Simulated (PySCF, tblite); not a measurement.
# C3H6N2O, a complex of two parts: infrared bands, NMR shifts and interaction energy, part 3 of 3

tblite 0.8.0 and PySCF 2.14.0. Atoms count from 0, parts from 1. Earlier steps stand in the parts before.

### Step 8. Counterpoise and decomposition: minimum 2 of the search, PBE0-D3(BJ)/def2-SVPD

The job: settings as JSON, then the geometry in Å.

```
{"job": {"kind": "inter", "xc": "PBE0", "basis": "def2-SVPD", "disp": "d3bj"}, "charge": 0, "multiplicity": 1, "parts": [{"atoms": "0-5", "charge": 0, "multiplicity": 1}, {"atoms": "6-11", "charge": 0, "multiplicity": 1}]}
C     -0.690433    -0.225216    -0.230035
C      0.497797     0.328330     0.344639
N      1.446356     0.772487     0.802973
H     -0.420851    -0.923546    -1.021406
H     -1.256090    -0.750574     0.538720
H     -1.300586     0.576712    -0.644201
N      3.611992     1.387819     2.646857
C      3.561694     0.748690     3.821963
O      4.361361     0.861699     4.717896
H      4.378392     2.018598     2.474265
H      2.910407     1.253283     1.931916
H      2.679131     0.082595     3.891563
```

Method: PBE0-D3(BJ)/def2-SVPD interaction energy, counterpoise and uncorrected, gas phase.

What it wrote:

```text
part 1, own basis, geometry of the cluster
coarse grid: 5096 points
cycle   1  E = -132.4419346556  dE =  2.663e-01  |g| = 3.845e-01  |ddm| = 3.063e+00
cycle   2  E = -132.3171965218  dE =  1.247e-01  |g| = 8.467e-01  |ddm| = 1.344e+00
cycle   3  E = -132.4799697732  dE = -1.628e-01  |g| = 6.607e-02  |ddm| = 8.957e-01
cycle   4  E = -132.4810072299  dE = -1.037e-03  |g| = 2.182e-02  |ddm| = 1.063e-01
cycle   5  E = -132.4811214354  dE = -1.142e-04  |g| = 3.088e-03  |ddm| = 2.862e-02
cycle   6  E = -132.4811237351  dE = -2.300e-06  |g| = 6.829e-04  |ddm| = 4.656e-03
final grid: 49528 points
cycle   7  E = -132.4971837850  dE = -9.049e-06  |g| = 4.363e-03  |ddm| = 2.207e-02
cycle   8  E = -132.4971841847  dE = -3.997e-07  |g| = 4.237e-03  |ddm| = 1.172e-02
cycle   9  E = -132.4971886283  dE = -4.444e-06  |g| = 1.734e-04  |ddm| = 5.392e-03
cycle  10  E = -132.4971886362  dE = -7.901e-09  |g| = 3.573e-05  |ddm| = 2.947e-04
cycle  11  E = -132.4971886365  dE = -2.635e-10  |g| = 1.824e-05  |ddm| = 6.346e-05
converged SCF energy = -132.4971886365

part 2, own basis, geometry of the cluster
coarse grid: 5096 points
cycle   1  E = -169.4487147895  dE =  4.727e-01  |g| = 7.582e-01  |ddm| = 2.841e+00
cycle   2  E = -168.8991927920  dE =  5.495e-01  |g| = 1.784e+00  |ddm| = 3.034e+00
cycle   3  E = -169.5678288405  dE = -6.686e-01  |g| = 1.334e-01  |ddm| = 2.534e+00
cycle   4  E = -169.5700748115  dE = -2.246e-03  |g| = 8.938e-02  |ddm| = 1.709e-01
cycle   5  E = -169.5717118179  dE = -1.637e-03  |g| = 9.231e-03  |ddm| = 7.176e-02
cycle   6  E = -169.5717299291  dE = -1.811e-05  |g| = 3.495e-03  |ddm| = 1.110e-02
cycle   7  E = -169.5717327916  dE = -2.863e-06  |g| = 8.165e-04  |ddm| = 4.311e-03
final grid: 49528 points
cycle   8  E = -169.5960492610  dE =  2.407e-06  |g| = 1.086e-02  |ddm| = 3.396e-02
cycle   9  E = -169.5959766524  dE =  7.261e-05  |g| = 2.207e-02  |ddm| = 2.274e-02
cycle  10  E = -169.5960721027  dE = -9.545e-05  |g| = 1.146e-03  |ddm| = 1.625e-02
cycle  11  E = -169.5960723929  dE = -2.902e-07  |g| = 1.193e-04  |ddm| = 1.087e-03
cycle  12  E = -169.5960723954  dE = -2.512e-09  |g| = 8.024e-05  |ddm| = 1.707e-04
cycle  13  E = -169.5960723967  dE = -1.330e-09  |g| = 1.513e-05  |ddm| = 7.307e-05
cycle  14  E = -169.5960723968  dE = -5.423e-11  |g| = 2.199e-06  |ddm| = 1.761e-05
converged SCF energy = -169.5960723968

part 1, own basis, relaxed alone: E = -132.4973037218 (as before)

part 2, own basis, relaxed alone: E = -169.5961476684 (as before)

cluster
final grid: 99048 points
cycle   1  E = -302.1026704846  dE = -8.324e-03  |g| = 6.312e-02  |ddm| = 3.776e+00
cycle   2  E = -302.0995941414  dE =  3.076e-03  |g| = 1.371e-01  |ddm| = 3.688e-01
cycle   3  E = -302.1035870772  dE = -3.993e-03  |g| = 9.008e-03  |ddm| = 1.501e-01
cycle   4  E = -302.1035998610  dE = -1.278e-05  |g| = 5.444e-03  |ddm| = 1.658e-02
cycle   5  E = -302.1036053919  dE = -5.531e-06  |g| = 2.019e-03  |ddm| = 6.815e-03
cycle   6  E = -302.1036061949  dE = -8.030e-07  |g| = 5.164e-04  |ddm| = 2.855e-03
cycle   7  E = -302.1036062459  dE = -5.103e-08  |g| = 1.269e-04  |ddm| = 6.404e-04
cycle   8  E = -302.1036062496  dE = -3.663e-09  |g| = 1.950e-05  |ddm| = 1.866e-04
cycle   9  E = -302.1036062496  dE = -8.259e-11  |g| = 6.067e-06  |ddm| = 4.309e-05
converged SCF energy = -302.1036062496

part 1 in the basis of the cluster
final grid: 99048 points
cycle   1  E = -132.4989749405  dE = -1.786e-03  |g| = 3.233e-03  |ddm| = 3.468e+00
cycle   2  E = -132.4989801309  dE = -5.190e-06  |g| = 8.310e-04  |ddm| = 1.948e-01
cycle   3  E = -132.4989798471  dE =  2.838e-07  |g| = 1.458e-03  |ddm| = 1.015e-02
cycle   4  E = -132.4989802910  dE = -4.439e-07  |g| = 2.375e-04  |ddm| = 1.568e-03
cycle   5  E = -132.4989803040  dE = -1.301e-08  |g| = 3.083e-05  |ddm| = 3.846e-04
cycle   6  E = -132.4989803042  dE = -2.297e-10  |g| = 5.541e-06  |ddm| = 6.491e-05
converged SCF energy = -132.4989803042

part 2 in the basis of the cluster
final grid: 99048 points
cycle   1  E = -169.5964890262  dE = -4.188e-04  |g| = 1.311e-03  |ddm| = 7.560e-01
cycle   2  E = -169.5964895925  dE = -5.663e-07  |g| = 6.274e-04  |ddm| = 2.828e-02
cycle   3  E = -169.5964895211  dE =  7.138e-08  |g| = 8.779e-04  |ddm| = 1.698e-03
cycle   4  E = -169.5964896735  dE = -1.524e-07  |g| = 5.127e-05  |ddm| = 7.160e-04
cycle   5  E = -169.5964896739  dE = -4.652e-10  |g| = 1.643e-05  |ddm| = 6.961e-05
converged SCF energy = -169.5964896739

Interaction energy (kcal/mol)
  counterpoise       -5.879
  uncorrected        -7.266
  dispersion part    -0.773
  deformation         0.119
  binding            -5.760

Decomposition of the uncorrected value (kcal/mol)
  electrostatic     -10.663
  Pauli               9.981
  orbital            -5.811
  dispersion         -0.773

Charge of each part in the cluster: 0.028 -0.028
```

It took 53 s on 1 thread of Intel Xeon at 2.50GHz, shared host; peak memory 0.58 GiB.

In short: -5.88 kcal/mol with counterpoise, basis-set superposition error 1.39.

### Step 9. Shielding tensors: minimum 2 of the search, PBE0/pcSseg-1

The job, as its differences from that of step 8:

```diff
@@ -1,2 +1,2 @@
-{"job": {"kind": "inter", "xc": "PBE0", "basis": "def2-SVPD", "disp": "d3bj"}, "charge": 0, "multiplicity": 1, "parts": [{"atoms": "0-5", "charge": 0, "multiplicity": 1}, {"atoms": "6-11", "charge": 0, "multiplicity": 1}]}
+{"job": {"kind": "nmr", "xc": "PBE0", "basis": "pcSseg-1", "pop": false}, "charge": 0, "multiplicity": 1, "parts": [{"atoms": "0-5", "charge": 0, "multiplicity": 1}, {"atoms": "6-11", "charge": 0, "multiplicity": 1}]}
 C     -0.690433    -0.225216    -0.230035
```

Level: GIAO PBE0/pcSseg-1 NMR shielding, non-relativistic, gas phase.

What it wrote:

```text
coarse grid: 10192 points
cycle   1  E = -302.0822736905  dE =  7.937e-01  |g| = 8.620e-01  |ddm| = 2.963e+00
cycle   2  E = -301.5836194633  dE =  4.987e-01  |g| = 1.795e+00  |ddm| = 2.183e+00
cycle   3  E = -302.2278149928  dE = -6.442e-01  |g| = 1.789e-01  |ddm| = 1.661e+00
cycle   4  E = -302.2333876332  dE = -5.573e-03  |g| = 8.289e-02  |ddm| = 1.556e-01
cycle   5  E = -302.2345683993  dE = -1.181e-03  |g| = 2.824e-02  |ddm| = 5.602e-02
cycle   6  E = -302.2347129641  dE = -1.446e-04  |g| = 1.245e-02  |ddm| = 2.233e-02
cycle   7  E = -302.2347438331  dE = -3.087e-05  |g| = 2.794e-03  |ddm| = 8.258e-03
cycle   8  E = -302.2347454679  dE = -1.635e-06  |g| = 4.887e-04  |ddm| = 2.210e-03
final grid: 99048 points
cycle   9  E = -302.2763473365  dE = -1.098e-05  |g| = 1.163e-02  |ddm| = 1.924e-02
cycle  10  E = -302.2762828223  dE =  6.451e-05  |g| = 2.191e-02  |ddm| = 1.984e-02
cycle  11  E = -302.2763726804  dE = -8.986e-05  |g| = 2.052e-03  |ddm| = 1.440e-02
cycle  12  E = -302.2763735767  dE = -8.963e-07  |g| = 2.428e-04  |ddm| = 1.475e-03
cycle  13  E = -302.2763735787  dE = -1.964e-09  |g| = 2.345e-04  |ddm| = 2.638e-04
cycle  14  E = -302.2763735898  dE = -1.112e-08  |g| = 4.639e-05  |ddm| = 1.484e-04
cycle  15  E = -302.2763735903  dE = -4.484e-10  |g| = 1.304e-05  |ddm| = 3.212e-05
converged SCF energy = -302.2763735903

GIAO shielding tensors (ppm)
atom      isotropic    diamagn.    paramagn.     s11        s22        s33       span
  0 C      186.723     249.966     -63.243    179.763    179.857    200.549     20.786
  1 C       65.726     264.177    -198.451    -47.326    -47.092    291.597    338.924
  2 N      -12.401     340.434    -352.834   -176.467   -174.908    314.172    490.639
  3 H       29.632      28.778       0.854     24.871     27.495     36.530     11.659
  4 H       29.613      28.542       1.071     24.844     27.644     36.351     11.507
  5 H       29.630      28.442       1.188     24.873     27.467     36.550     11.677
  6 N      142.729     321.702    -178.973     40.102    159.737    228.348    188.246
  7 C       26.341     249.285    -222.944    -73.194     51.956    100.262    173.456
  8 O      -77.958     383.510    -461.468   -366.378   -194.154    326.659    693.036
  9 H       27.465      28.266      -0.801     24.139     24.252     34.005      9.866
 10 H       24.346      34.630     -10.284     16.789     19.532     36.717     19.928
 11 H       23.643      31.626      -7.984     19.974     24.756     26.198      6.224

== part 1 alone, relaxed ==
coarse grid: 5096 points
cycle   1  E = -132.5190107569  dE =  2.822e-01  |g| = 4.011e-01  |ddm| = 2.137e+00
cycle   2  E = -132.3929106044  dE =  1.261e-01  |g| = 8.652e-01  |ddm| = 1.013e+00
cycle   3  E = -132.5591944530  dE = -1.663e-01  |g| = 7.312e-02  |ddm| = 6.487e-01
cycle   4  E = -132.5604209859  dE = -1.227e-03  |g| = 2.292e-02  |ddm| = 6.606e-02
cycle   5  E = -132.5605423948  dE = -1.214e-04  |g| = 3.748e-03  |ddm| = 1.823e-02
cycle   6  E = -132.5605456439  dE = -3.249e-06  |g| = 7.322e-04  |ddm| = 3.119e-03
final grid: 49528 points
cycle   7  E = -132.5768104326  dE = -1.129e-05  |g| = 4.619e-03  |ddm| = 1.365e-02
cycle   8  E = -132.5768108480  dE = -4.154e-07  |g| = 4.487e-03  |ddm| = 6.379e-03
cycle   9  E = -132.5768156731  dE = -4.825e-06  |g| = 4.182e-04  |ddm| = 2.898e-03
cycle  10  E = -132.5768157043  dE = -3.124e-08  |g| = 2.053e-04  |ddm| = 4.075e-04
cycle  11  E = -132.5768157126  dE = -8.308e-09  |g| = 4.536e-05  |ddm| = 1.359e-04
cycle  12  E = -132.5768157131  dE = -4.794e-10  |g| = 3.991e-06  |ddm| = 2.986e-05
converged SCF energy = -132.5768157131

GIAO shielding tensors (ppm)
atom      isotropic    diamagn.    paramagn.     s11        s22        s33       span
  0 C      186.272     249.546     -63.274    179.866    179.875    199.074     19.208
  1 C       66.774     260.821    -194.047    -45.940    -45.939    292.202    338.142
  2 N      -31.962     339.801    -371.763   -203.534   -203.523    311.172    514.705
  3 H       29.796      28.302       1.494     25.203     27.740     36.444     11.241
  4 H       29.796      28.302       1.494     25.203     27.740     36.445     11.242
  5 H       29.797      28.303       1.494     25.204     27.742     36.445     11.242

== part 2 alone, relaxed ==
coarse grid: 5096 points
cycle   1  E = -169.5392042446  dE =  5.024e-01  |g| = 7.934e-01  |ddm| = 2.051e+00
cycle   2  E = -169.0327792821  dE =  5.064e-01  |g| = 1.761e+00  |ddm| = 2.168e+00
cycle   3  E = -169.6604287021  dE = -6.276e-01  |g| = 1.558e-01  |ddm| = 1.709e+00
cycle   4  E = -169.6640387365  dE = -3.610e-03  |g| = 8.868e-02  |ddm| = 1.395e-01
cycle   5  E = -169.6655448143  dE = -1.506e-03  |g| = 1.211e-02  |ddm| = 4.917e-02
cycle   6  E = -169.6655749457  dE = -3.013e-05  |g| = 4.187e-03  |ddm| = 9.578e-03
cycle   7  E = -169.6655788042  dE = -3.859e-06  |g| = 8.248e-04  |ddm| = 3.838e-03
final grid: 49528 points
cycle   8  E = -169.6902700577  dE =  2.193e-06  |g| = 1.142e-02  |ddm| = 1.223e-02
cycle   9  E = -169.6901963370  dE =  7.372e-05  |g| = 2.287e-02  |ddm| = 1.966e-02
cycle  10  E = -169.6902939458  dE = -9.761e-05  |g| = 1.126e-03  |ddm| = 1.428e-02
cycle  11  E = -169.6902941973  dE = -2.515e-07  |g| = 1.412e-04  |ddm| = 8.656e-04
cycle  12  E = -169.6902942010  dE = -3.607e-09  |g| = 8.397e-05  |ddm| = 1.438e-04
cycle  13  E = -169.6902942024  dE = -1.413e-09  |g| = 1.640e-05  |ddm| = 4.868e-05
cycle  14  E = -169.6902942024  dE = -5.934e-11  |g| = 1.905e-06  |ddm| = 1.622e-05
converged SCF energy = -169.6902942024

GIAO shielding tensors (ppm)
atom      isotropic    diamagn.    paramagn.     s11        s22        s33       span
  0 N      150.160     323.123    -172.963     49.703    157.606    243.170    193.467
  1 C       27.163     245.555    -218.393    -72.642     55.108     99.021    171.663
  2 O      -95.843     398.455    -494.298   -392.065   -212.949    317.485    709.549
  3 H       27.133      31.626      -4.493     23.186     23.829     34.383     11.197
  4 H       27.070      31.772      -4.702     23.879     24.602     32.730      8.850
  5 H       23.601      27.865      -4.264     20.406     23.567     26.829      6.422
```

Run time: 32 s. Hardware: 1 thread of Intel Xeon at 2.50GHz, shared host; peak memory 0.62 GiB.

In short: δ C7 160.6, C1 121.2, C0 0.2, N2 280.1, H11 8.07, H10 7.37 ppm.

### Step 10. Comparing the runs

Energies in kcal/mol, with wall time:

```
                                           run  counterpoise  BSSE  electrostatic  Pauli  orbital  dispersion  time
                         PBE0-D3(BJ)/def2-SVPD         -8.88  1.13         -13.09  11.49    -6.86       -1.55  67 s
minimum 2 of the search, PBE0-D3(BJ)/def2-SVPD         -5.88  1.39         -10.66   9.98    -5.81       -0.77  53 s
```

### Step 11. Outcome

This closing draws on all 3 parts.

| quantity | value |
| --- | --- |
| binding energy (GFN2-xTB) | -8.04 kcal/mol |
| strongest single infrared mode (GFN2-xTB) | 1779 cm⁻¹ |
| $^{13}$C shifts against TMS (PBE0/pcSseg-1) | 162.9, 130.6, 2.2 ppm |
| $^{1}$H shifts against TMS (PBE0/pcSseg-1) | 8.19, 8.08, 4.78, 3.48, 1.80, 1.80 ppm |
| $^{15}$N shifts against NH3 (PBE0/pcSseg-1) | 283.6, 129.1 ppm |
| $^{17}$O shifts against H2O (PBE0/pcSseg-1) | 391.6 ppm |
| largest proton shift on binding | H9, +3.50 ppm |
| interaction energy, counterpoise (PBE0-D3(BJ)/def2-SVPD) | -8.88 kcal/mol |
| superposition error | 1.13 kcal/mol |
| binding energy (with deformation) | -8.55 kcal/mol |
| ΔG of binding, 298 K, 1 atm (xTB thermal terms) | +1.6 kcal/mol |
| range of the interaction energy over the runs of this table | -8.88 to -5.88 kcal/mol |
| runs | 8, of which 1 failed and 0 ended on unsound input |

In words: In the structure that the search hands on, at its xTB geometry, the leading contact, judged by the atoms' radii, is H9···N2 (hydrogen bond, 1.96 Å). Further contacts there: H3···O8 (weak hydrogen bond, 2.32 Å). No mode is imaginary at GFN2-xTB; the softest lies at 56 cm⁻¹. At PBE0/pcSseg-1: The widest tensor belongs to O8: span 678 ppm, with a paramagnetic part of -464 ppm. On binding (GIAO PBE0/pcSseg-1 NMR shielding, non-relativistic, gas phase), H9 moves most among the protons, 3.50 ppm downfield. The attractive terms split as electrostatic 61 %, orbital 32 %, dispersion 7 %, against 11.49 kcal/mol of Pauli repulsion. With harmonic xTB thermal terms the free energy of binding in the gas phase is about +1.6 kcal/mol; soft modes make that rough. The geometry is that of tight binding, not a minimum at this level, so the binding values are rough. The interaction energy runs from -8.88 (PBE0-D3(BJ)/def2-SVPD) to -5.88 kcal/mol (minimum 2 of the search, PBE0-D3(BJ)/def2-SVPD).
